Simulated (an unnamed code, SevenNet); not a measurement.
# How the lattice parameter c of InSe (R3m, No. 160) moves with the method

No measured value is used here.

**Question.** Put these levels in order of the lattice parameter c that they give for InSe (R3m, No. 160), smallest first: LDA (unnamed code), PBE (unnamed code), PBEsol (unnamed code), SevenNet-0 (SevenNet).

**Answer.** LDA (24.386 Å), PBEsol (25.297 Å), PBE (27.803 Å), SevenNet-0 (29.395 Å)

The unnamed code's density-functional and Hartree–Fock values are scalar-relativistic unless marked +SOC, with PAW data made under PBE.

Machine-learned potentials (SevenNet-0) are trained on DFT data, which may include these solids.
